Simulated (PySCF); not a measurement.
**Structure from NMR data**

An unknown has the formula C8H8O. Its calculated NMR data are:

1H NMR (300 MHz, computed): δ 8.39 (d, 2H), 7.82 (m, 1H), 7.77 (m, 2H), 2.66 (s, 3H).

13C{1H} NMR (computed): δ 200.2 (C), 140.0 (C), 139.0 (CH), 135.1 (CH, 2C), 133.8 (CH, 2C), 28.7 (CH3).

PySCF 2.14.0 with density-fitted response routines calculation with geometry: GFN2-xTB and PBE0/pcSseg-1 with gauge-including orbitals; averaged over atoms made equivalent by symmetry, fast rotation or ring inversion, no relativistic terms, one conformer, gas phase.

References, each an isolated molecule treated in the same way: 1H (31.72 ppm) and 13C (186.93 ppm) vs TMS.

Choose the structure that fits.
A. CC(=O)c1ccccc1
B. CC#Cc1c(CC)c1=O
C. O[C@@]12[C@H]3C=C[C@@H]1[C@@H]2C=C3
D. Cc1cccccc1=O
E. Cc1cccc(=O)cc1
F. C#CC(C#C)[C@@H]1CCO1

Results:

A. 

Rings plus π bonds: 5 (1 ring in the answer). 6 carbon signals for 8 carbons: some carbons are equivalent by symmetry or fast rotation. Carbon types of the structure: 2 × C, 5 × CH, 1 × CH3, which accounts for all hydrogens. δC 200.2: ketone carbonyl carbon; the double bond to the heteroatom, with no lone-pair donor beside it, deshields it most. δC 140.0: substituted aromatic carbon. δC 139.0, 135.1, 133.8: aromatic CH; the aromatic region. δC 28.7: methyl carbon α to a carbonyl; the adjacent C=O deshields it moderately. δH 8.39, 7.82, 7.77: hydrogen on an aromatic CH.

The others: C#CC(C#C)[C@@H]1CCO1 would give 8 carbon signals, not 6; Cc1cccc(=O)cc1 would give 8 carbon signals, not 6; O[C@@]12[C@H]3C=C[C@@H]1[C@@H]2C=C3 would give 5 carbon signals, not 6; Cc1cccccc1=O would give 8 carbon signals, not 6; CC#Cc1c(CC)c1=O would give 8 carbon signals, not 6.

Shifts are as computed. Against solution values, carbons near 30 ppm lie about +3 ppm off and those near 130 ppm about +5 ppm. Of 1211 compounds with measured shifts, 218 miss one by over three times the rms of a fit or turn the order of signals round; such compounds aren't used in these exercises. No couplings were computed; multiplicities are counted from neighbouring protons, with m where these are inequivalent, close in shift, in a saturated or five-membered ring or joined by F or P, and br s for small geminal =CH2 splittings.

Cost: 6 timed runs behind this (PBE0/pcSseg-1 NMR shielding; inputs of 17 atoms) needed 20 to 31 s of wall time each (median 28 s), on one thread of Arm Neoverse V1 or Intel Xeon 6975P-C (where recorded). Some hosts were shared, so the times are rough.
